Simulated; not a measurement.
in.yaml

```yaml
crystal:
  periodic: [false, false, false]
  atoms:
    - {symbol: Ge, position_ang: [-0.015433, -0.009008, 2.126732]}
    - {symbol: P, position_ang: [-0.016266, -0.025151, -0.065960]}
    - {symbol: P, position_ang: [0.031698, 0.034159, -2.060772]}
basis:
  gaussian: {orbitals: cc-pVDZ}
magnetization: {spin_polarized: true, initial_magnetization: 2}
hamiltonian: {xc: {name: wB97M-V}}
output: {forces: true, orbitals: {seedname: orbitals}}
```

```sh
$ dft run in.yaml --threads 1 --pin off --events-out ev --progress --plain --max-ram 2393MiB
```

Output:

```
  # Of w^i u^j: cxij and so on, Table III.
  gx(w, u) = 1 - cx + cx01*u + cx10*w
  gss(w, u) = css00 + css04*u^4 + css10*w + css20*w^2 + css43*w^4*u^3
  gos(w, u) = cos00 + cos10*w + (cos20 + cos21*u)*w^2 + (cos60 + cos61*u)*w^6
      + integral(e_c_pw_mod_opposite_spin*gos(b97_w_opposite, b97_u_opposite)) + vv10(b, c)
715 factors; integrals over basis functions are off by at most 8.0e-4 eV
183 factors; integrals over basis functions are off by at most 9.8e-6 eV
mean field evaluation 1: about -75087.8346 eV, gradient 1.0e1 eV
mean field evaluation 2: about -75087.3843 eV, gradient 1.4e1 eV
mean field evaluation 4: about -75089.0721 eV, gradient 1.4e0 eV
mean field evaluation 8: about -75089.1528 eV, gradient 5.4e-2 eV
mean field evaluation 16: about -75089.1529 eV, gradient 2.7e-4 eV
mean field -75089.15290415 eV, -2759.4754719715 hartree, gradient 5.4e-5 eV, S^2 2.121016; 2 other end points of the search recorded, 0 dependent functions left out
the calculation of the forces begins
reference -75089.15293566 eV, -2759.4754731295 hartree; 32, 30 occupied and 31, 33 virtual orbitals, 715 factors
Total energy: -75089.15293566 eV, -2759.4754731295 hartree
Atom 0 at    -0.015433    -0.009008     2.126732 Å, force    -0.004221    -0.007565    -0.169970 eV/Å
Atom 1 at    -0.016266    -0.025151    -0.065960 Å, force     0.028729     0.039160    -0.659204 eV/Å
Atom 2 at     0.031698     0.034159    -2.060772 Å, force    -0.024508    -0.031595     0.829173 eV/Å
Dipole moment:     0.001622     0.003765     0.191837 e Å
```

Forces (eV/Å):
```
Ge  -0.004 -0.008 -0.170
P    0.029  0.039 -0.659
P   -0.025 -0.032  0.829
```

Ran on 1 thread of Arm Neoverse V1, shared host: 20 s wall, 0.29 GiB peak host memory.
